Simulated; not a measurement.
# Which method gave which barrier?

Saddle point of C$_{2}$H$_{3}$Cl$_{2}$F, singlet (C₂H₃Cl₂F (CC(F)(Cl)Cl) → C₂H₂Cl₂ (C=C(Cl)Cl) + HF; bonds formed: F1–H8; bonds broken: F1–C2, C5–H8), PBE0-D4/def2-TZVP structure:

F1  (-0.659, -1.002, 1.326)
C2  (-0.182, -0.364, -0.511)
Cl3  (0.737, -1.691, -1.023)
Cl4  (-1.740, -0.253, -1.166)
C5  (0.425, 0.743, 0.117)
H6  (1.508, 0.762, 0.101)
H7  (-0.090, 1.690, 0.009)
H8  (0.001, 0.115, 1.149)
(Å)

Computed with an electronic-structure code (basis: def2-TZVPP, with def2-QZVPP for the basis limit); correlated methods freeze the cores. B3LYP uses VWN-RPA correlation. Extrapolation: Hartree–Fock as exp(−7.88 √X), correlation as X^−2.97. Four methods, as single points on the PBE0-D4 structures, gave these electronic barriers from the start structure: 57.19, 64.15, 69.04, 86.52 kcal/mol.

Task: The methods were, in alphabetical order, B3LYP-D4, HF, MP2, PBE-D4. Which gave which? (Judge from chemistry; the calculation decides.)

Result: Computed: PBE-D4 57.19; B3LYP-D4 64.15; MP2 69.04; HF 86.52 kcal/mol. For comparison, CCSD(T) at an estimated basis limit (MP2 extrapolated from triple and quadruple zeta, plus CCSD(T) − MP2 in triple zeta) gives 69.69 kcal/mol.

The T1 diagnostic stays at or below 0.019.

For scale, one of the runs: CCSD(T)/def2-TZVPP, 219 basis functions (an equivalent command: `dft run in.yaml --threads 4`). The run took 92 s on 4 CPU threads (shared host), with 3.4 GiB of host memory at its peak.
